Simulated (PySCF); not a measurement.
Compound: C₂H₃N₃.
Numbering: `[cH:1]1[cH:2][nH:3][n:4][n:5]1` (hydrogens: H6 on C1; H7 on C2; H8 on N3)

The closed-shell SCF was solved with PySCF and density fitting under several settings on one GFN2-xTB geometry (grid level 2 and gas phase unless stated).

```tsv
settings	basis functions	SCF cycles	E (Eh)	HOMO (eV)	LUMO (eV)	dipole (D)
PBE0/pcSseg-1	100	14	-241.9245	-7.71	-0.07	4.46
wB97X-D/def2-SVPD	124	14	-241.9744	-9.64	1.64	4.50
```

Estimate the rows for these settings: (1) PW91/def2-TZVPP; (2) KT3/pcSseg-2, grid level 1, damping 0.2 at the start, DIIS from the seventh cycle.

| settings | basis functions | SCF cycles | E (Eh) | HOMO (eV) | LUMO (eV) | dipole (D) |
| --- | --- | --- | --- | --- | --- | --- |
| PW91/def2-TZVPP | 197 | 15 | -242.2461 | -6.15 | -1.19 | 4.26 |
| KT3/pcSseg-2, grid level 1, damping 0.2 at the start, DIIS from the seventh cycle | 222 | 21 | -246.0171 | -6.44 | -1.13 | 4.19 |

Over all rows, what range does the HOMO–LUMO gap span?

From 4.96 eV (PW91/def2-TZVPP) to 11.28 eV (wB97X-D/def2-SVPD). The functional of the narrowest has no exact exchange, that of the widest range-separated exact exchange.

And the dipole moment?

From 4.19 D (KT3/pcSseg-2, grid level 1, damping 0.2 at the start, DIIS from the seventh cycle) to 4.50 D (wB97X-D/def2-SVPD); the largest is 1.07 times the smallest, and the median is 4.36 D.

wB97X-D ran without the empirical dispersion term, which would shift the total energy alone. Cycle counts include a coarse-grid stage where the run had one. KT3 was designed for NMR shieldings or shifts; total energies of different functionals aren't comparable.

Time and hardware: 4 timed runs behind this (inputs of 8 atoms) took 9.4 to 26 s of wall time each, on one thread of Arm Neoverse V1 or Arm Neoverse V2 (where recorded). Of these: TDDFT wB97X-D/def2-SVPD, 9.4 s; PBE0/pcSseg-1 NMR shielding, 16 s; TDDFT KT3/pcSseg-2, 26 s. The times give a sense of scale, and aren't a controlled comparison. Some hosts were shared with other jobs.
